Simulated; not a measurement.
Stretching the C1–N2 bond in CH5N (SMILES CN) (multiplicity 1 held, fragments rigid). Energies count from the point at 1.462 Å.
Geometry at that point (charge 0, multiplicity 1):
```xyz
7

C     -0.7001     0.0675     0.0714
N      0.7368    -0.0489    -0.1749
H     -1.2330    -0.6314    -0.5754
H     -1.0303     1.0721    -0.1979
H     -1.0141    -0.1246     1.1067
H      1.0662    -0.9784     0.0564
H      1.2540     0.5997     0.4061
```

R- and RO- levels are restricted; in cc, def2 and unpolarised 6-31G sets they are followed outwards from rest. Unrestricted levels (U-) break spin symmetry where that is lower. Active spaces are followed from a long bond inwards. Levels need not reach the same state.

Cores are frozen in the correlated methods.

Codes used: the program with Gaussian orbitals. Values without a source in brackets are computed.

| level | energy at R = 4.680 Å (kcal/mol) |
|---|---|
| U-HF/cc-pVTZ | 65.22 |
| U-r2SCAN/cc-pVTZ | 94.00 |
| R-B3LYP/cc-pVTZ | 145.70 |
| U-MP2/cc-pVTZ | [?] |
| U-CCSD/cc-pVTZ | 95.68 |
| R-CCSD(T)/cc-pVTZ | 81.63 |
| CASSCF(2,2)/cc-pVTZ | 81.57 |
| FIC-NEVPT4(SD) on CASSCF(2,2)/cc-pVTZ | 96.78 |
| FIC-MRCISD+Q on CASSCF(2,2)/cc-pVTZ | 96.98 |

Restricted CCSD(T) breaks down at so long a bond: its 81.63 kcal/mol, well below the FIC-NEVPT4(SD) and FIC-MRCISD+Q values, is a failure of the method and not the true energy of breaking the bond.

### Question
Complete the blanks.

### Answer

- U-MP2/cc-pVTZ, energy at R = 4.680 Å (kcal/mol): 104.18

Doubts at one or more of the structures used: a spin-contaminated determinant (U-HF/cc-pVTZ, U-r2SCAN/cc-pVTZ, U-MP2/cc-pVTZ, U-CCSD/cc-pVTZ); a restricted determinant that unrestricted orbitals would lower (R-B3LYP/cc-pVTZ, R-CCSD(T)/cc-pVTZ); other coupled-cluster roots lie near (R-CCSD(T)/cc-pVTZ).
